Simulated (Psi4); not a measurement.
# OH (SMILES [OH]) at UB2PLYP/def2-TZVP (density fitting, density fitting for correlation, sweep point 4), part 2 of 2

Psi4 1.11.

## Step 3: The singlet anion

The input, job.dat:

```
memory 1600 mb

molecule system {
  -1 1
  O      0.411770    -0.131830     0.212430
  H     -0.411770     0.131830    -0.212430
  units angstrom
  symmetry c1
}

set reference rks
set puream true
set scf_type df
set num_frozen_docc 1
set dft_radial_points 50
set dft_spherical_points 194

energy("b2plyp/def2-TZVP")
```

The run is started by

```
$ psi4 -n 1 job.dat job.out
```

job.out:

```text
Psi4 1.11 release

   => Loading Basis Set <=

    Name: DEF2-TZVP
    Role: ORBITAL
    Keyword: BASIS

         ---------------------------------------------------------
                                   SCF
                              RKS Reference
                        1 Threads,   1525 MiB Core
         ---------------------------------------------------------

  ==> Geometry <==

    Molecular point group: c1
    Full point group: C_inf_v

    Geometry (in Angstrom), charge = -1, multiplicity = 1:

       Center              X                  Y                   Z               Mass
    ------------   -----------------  -----------------  -----------------  -----------------
         O           -0.000000000000     0.000000000000     0.057107947360    15.994914619570
         H            0.000000000000    -0.000000000000    -0.906344566675     1.007825032230

  Running in c1 symmetry.

  Rotational constants: A = ************  B =     19.15524  C =     19.15524 [cm^-1]
  Rotational constants: A = ************  B = 574259.79068  C = 574259.79068 [MHz]
  Nuclear repulsion =    4.394007617076014

  Charge       = -1
  Multiplicity = 1
  Electrons    = 10
  Nalpha       = 5
  Nbeta        = 5

  ==> Algorithm <==

  SCF Algorithm Type is DF.
  DIIS enabled.
  MOM disabled.
  Fractional occupation disabled.
  Guess Type is SAD.
  Energy threshold   = 1.00e-06
  Density threshold  = 1.00e-06
  Integral threshold = 1.00e-12

  ==> Primary Basis <==

  Basis Set: DEF2-TZVP
    Blend: DEF2-TZVP
    Number of shells: 15
    Number of basis functions: 37
    Number of Cartesian functions: 42
    Spherical Harmonics?: true
    Max angular momentum: 3

  ==> DFT Potential <==

   => LibXC <=

    Version 7.1.2

   => Composite Functional: B2PLYP <=

    B2PLYP Double Hybrid Exchange-Correlation Functional

    Deriv               =              1
    GGA                 =           TRUE
    Meta                =          FALSE

    Exchange Hybrid     =           TRUE
    MP2 Hybrid          =           TRUE

   => Exchange Functionals <=

    0.4700     XC_GGA_X_B88

   => Exact (HF) Exchange <=

    0.5300               HF

   => Correlation Functionals <=

    0.7300     XC_GGA_C_LYP

   => MP2 Correlation <=

    0.2700       MP2

   => LibXC Density Thresholds  <==

    XC_GGA_C_LYP:  1.00E-14
    XC_GGA_X_B88:  1.00E-15

   => Molecular Quadrature <=

    Radial Scheme          =       TREUTLER
    Pruning Scheme         =           NONE
    Nuclear Scheme         =       TREUTLER

    Blocking Scheme        =         OCTREE
    BS radius alpha        =              1
    Pruning alpha          =              1
    Radial Points          =             50
    Spherical Points       =            194
    Total Points           =          19176
    Total Blocks           =            183
    Max Points             =            254
    Max Functions          =             37
    Weights Tolerance      =       1.00E-15

   => Loading Basis Set <=

    Name: (DEF2-TZVP AUX)
    Role: JKFIT
    Keyword: DF_BASIS_SCF

  ==> Integral Setup <==

  DFHelper Memory: AOs need 0.001 GiB; user supplied 1.098 GiB.
  SCF_SUBTYPE=INCORE selected. In-core MEM_DF algorithm will be used.
  Using in-core AOs.

  ==> MemDFJK: Density-Fitted J/K Matrices <==

    J tasked:                   Yes
    K tasked:                   Yes
    wK tasked:                   No
    Memory [MiB]:              1123
    Algorithm:                 Core
    Schwarz Cutoff:           1E-12
    Mask sparsity (%):       0.0000
    Fitting Condition:        1E-10

   => Auxiliary Basis Set <=

  Basis Set: (DEF2-TZVP AUX)
    Blend: DEF2-UNIVERSAL-JKFIT
    Number of shells: 31
    Number of basis functions: 95
    Number of Cartesian functions: 113
    Spherical Harmonics?: true
    Max angular momentum: 4

  Cached 100.0% of DFT collocation blocks in 0.020 [GiB].

  Minimum eigenvalue in the overlap matrix is 1.0209616250E-02.
  Reciprocal condition number of the overlap matrix is 2.4290259850E-03.
    Using symmetric orthogonalization.

  ==> Pre-Iterations <==

  SCF Guess: Superposition of Atomic Densities via on-the-fly atomic UHF (no occupation information).

   -------------------------
    Irrep   Nso     Nmo
   -------------------------
     A         37      37
   -------------------------
    Total      37      37
   -------------------------

  ==> Iterations <==

                           Total Energy        Delta E     RMS |[F,P]|

   @DF-RKS iter SAD:   -75.10285395007864   -7.51029e+01   0.00000e+00
   @DF-RKS iter   1:   -75.40567745990835   -3.02824e-01   2.21795e-02 ADIIS/DIIS
   @DF-RKS iter   2:   -75.18503006786608    2.20647e-01   3.02369e-02 ADIIS/DIIS
   @DF-RKS iter   3:   -75.66998376603426   -4.84954e-01   9.62122e-04 ADIIS/DIIS
   @DF-RKS iter   4:   -75.67030690972570   -3.23144e-04   2.30631e-04 ADIIS/DIIS
   @DF-RKS iter   5:   -75.67033241844351   -2.55087e-05   2.07447e-05 DIIS
   @DF-RKS iter   6:   -75.67033271083825   -2.92395e-07   3.64974e-06 DIIS
   @DF-RKS iter   7:   -75.67033273103833   -2.02001e-08   6.92313e-07 DIIS
  Energy and wave function converged.

  ==> Post-Iterations <==

   Electrons on quadrature grid:
      Ntotal   =   10.0000000630 ; deviation = 6.299e-08

    Orbital Energies [Eh]
    ---------------------

    Doubly Occupied:

       1A    -19.300035     2A     -0.679092     3A     -0.119811
       4A      0.019587     5A      0.019587

    Virtual:

       6A      0.338331     7A      0.767395     8A      0.828391
       9A      0.828391    10A      0.834659    11A      0.967463
      12A      1.719445    13A      1.719445    14A      1.984127
      15A      1.984127    16A      2.050451    17A      2.571875
      18A      2.571875    19A      2.609665    20A      3.090460
      21A      3.133964    22A      3.133964    23A      3.249560
      24A      4.238244    25A      5.714086    26A      5.714087
      27A      5.748820    28A      5.748820    29A      5.985731
      30A      5.985731    31A      6.756048    32A      6.843378
      33A      6.843388    34A      6.964493    35A      6.964493
      36A      7.536258    37A     44.124178

    Final Occupation by Irrep:
              A
    DOCC [     5 ]
    NA   [     5 ]
    NB   [     5 ]

  @DF-RKS Final Energy:   -75.67033273103833

   => Energetics <=

    Nuclear Repulsion Energy =              4.3940076170760136
    One-Electron Energy =                -116.8398474885537865
    Two-Electron Energy =                  41.1809318585974182
    DFT Exchange-Correlation Energy =      -4.4054247181579695
    Empirical Dispersion Energy =           0.0000000000000000
    VV10 Nonlocal Energy =                  0.0000000000000000
    Total Energy =                        -75.6703327310383287

Computation Completed

Properties will be evaluated at   0.000000,   0.000000,   0.000000 [a0]

Properties computed using the SCF density matrix

 Multipole Moments:

 ------------------------------------------------------------------------------------
     Multipole            Electronic (a.u.)      Nuclear  (a.u.)        Total (a.u.)
 ------------------------------------------------------------------------------------

 L = 1.  Multiply by 2.5417464519 to convert [e a0] to [Debye]
 Dipole X            :         -0.0000000            0.0000000           -0.0000000
 Dipole Y            :         -0.0000000           -0.0000000           -0.0000000
 Dipole Z            :          0.3270700           -0.8493960           -0.5223259
 Magnitude           :                                                    0.5223259

 ------------------------------------------------------------------------------------

	total time  =          1 seconds =       0.02 minutes

   => Loading Basis Set <=

    Name: (DEF2-TZVP AUX)
    Role: RIFIT
    Keyword: DF_BASIS_MP2

	 --------------------------------------------------------
	                          DF-MP2
	      2nd-Order Density-Fitted Moller-Plesset Theory
	              RMP2 Wavefunction,   1 Threads

	 --------------------------------------------------------

   => Auxiliary Basis Set <=

  Basis Set: (DEF2-TZVP AUX)
    Blend: DEF2-TZVP-RI
    Number of shells: 29
    Number of basis functions: 91
    Number of Cartesian functions: 111
    Spherical Harmonics?: true
    Max angular momentum: 4

	 --------------------------------------------------------
	                 NBF =    37, NAUX =    91
	 --------------------------------------------------------
	   CLASS    FOCC     OCC    AOCC    AVIR     VIR    FVIR
	   PAIRS       1       5       4      32      32       0
	 --------------------------------------------------------

	-----------------------------------------------------------
	 ==================> DF-MP2 Energies <====================
	-----------------------------------------------------------
	 Reference Energy          =     -75.6703327310383287 [Eh]
	 Singles Energy            =      -0.0000000000000000 [Eh]
	 Same-Spin Energy          =      -0.0810308070702849 [Eh]
	 Opposite-Spin Energy      =      -0.2349744037822265 [Eh]
	 Correlation Energy        =      -0.3160052108525114 [Eh]
	 Total Energy              =     -75.9863379418908380 [Eh]
	-----------------------------------------------------------
	 ================> DF-SCS-MP2 Energies <==================
	-----------------------------------------------------------
	 SCS Same-Spin Scale       =       0.3333333333333333 [-]
	 SCS Opposite-Spin Scale   =       1.2000000000000000 [-]
	 SCS Same-Spin Energy      =      -0.0270102690234283 [Eh]
	 SCS Opposite-Spin Energy  =      -0.2819692845386718 [Eh]
	 SCS Correlation Energy    =      -0.3089795535621001 [Eh]
	 SCS Total Energy          =     -75.9793122846004252 [Eh]
	-----------------------------------------------------------

    B2PLYP Energy Summary
    ---------------------
    DFT Reference Energy                  =   -75.6703327310383287
    Scaled MP2 Correlation                =    -0.0853214069301781
    @Final double-hybrid DFT total energy =   -75.7556541379685058

	total time  =          0 seconds =       0.00 minutes

    Psi4 run time: 0:00:00.51
```

It took 1.2 s on 1 thread of AMD EPYC 9R45 (Zen 5), shared host; peak memory 0.21 GiB.

## Step 4: Summary of results

The summary covers parts 1 to 2.

At UB2PLYP/def2-TZVP (density fitting, density fitting for correlation, sweep point 4), 1 core orbital frozen:

| quantity | value |
| --- | --- |
| doublet OH: total energy | -75.71620 Eh |
| doublet OH: HOMO energy (SCF part's orbitals) (highest over α and β) | -10.99 eV |
| doublet OH: LUMO energy (SCF part's orbitals) (lowest over α and β) | -1.65 eV |
| doublet OH: ⟨S²⟩ | 0.754 |
| singlet anion: total energy | -75.75565 Eh |
| singlet anion: HOMO energy (SCF part's orbitals) | 0.53 eV |
| singlet anion: LUMO energy (SCF part's orbitals) | 9.21 eV |
| singlet anion: HOMO–LUMO gap (to an unbound level, set by the basis) | 8.67 eV |
| vertical electron affinity (to the singlet anion) | 1.074 eV |

In words: At fixed nuclei the extra electron is bound by 1.07 eV (104 kJ/mol). The basis has no diffuse functions, so the error can be as large as this value. The HOMO (singlet anion) lies at positive energy, 0.53 eV; only total energies tell whether the electron is bound.
